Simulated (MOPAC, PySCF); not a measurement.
C₃H₆O, SMILES `CCC=O` (C–C–C–O torsion 124°), neutral singlet in the gas phase. 

Z-matrix (Å, degrees):
```
C
H 1 1.0903
H 1 1.0966 2 108.10
C 1 1.5044 2 108.76 3 116.05
O 4 1.2031 1 125.18 2 -0.26
H 4 1.1134 5 120.25 1 -179.38
C 1 1.5323 2 111.84 3 -120.36
H 7 1.0900 1 110.65 2 62.07
H 7 1.0910 8 108.04 1 121.68
H 7 1.0921 8 107.78 9 116.45
```
Charge 0, multiplicity 1.

All levels are single points at this geometry (B3LYP-D3(BJ)/def2-TZVP); Pople sets use spherical d functions. Orbital energies aren't observables, and empty levels follow the basis.

```csv
level,HOMO (eV),LUMO (eV),gap (eV),dipole (D),"vertical IE, Delta-SCF (eV)"
B3LYP-D3(BJ)/def2-TZVP in PySCF,-7.17,-1.00,6.16,2.92,9.89
PBE-D3(BJ)/def2-TZVP in PySCF,-5.79,-1.91,3.88,2.78,9.63
PBE/6-31G* in PySCF,-5.39,-1.47,3.92,2.58,9.45
HF/3-21G in PySCF,-11.07,4.38,15.45,3.05,–
HF/6-31G* in PySCF,-11.27,4.19,15.46,3.16,8.67
HF/STO-3G in PySCF,-8.99,8.11,17.10,1.83,–
AM1 in MOPAC,-10.54,1.00,11.54,2.55,–
PM6 in MOPAC,-10.09,0.41,10.50,3.24,–
PM7 in MOPAC,-10.17,0.67,10.84,3.11,–
```
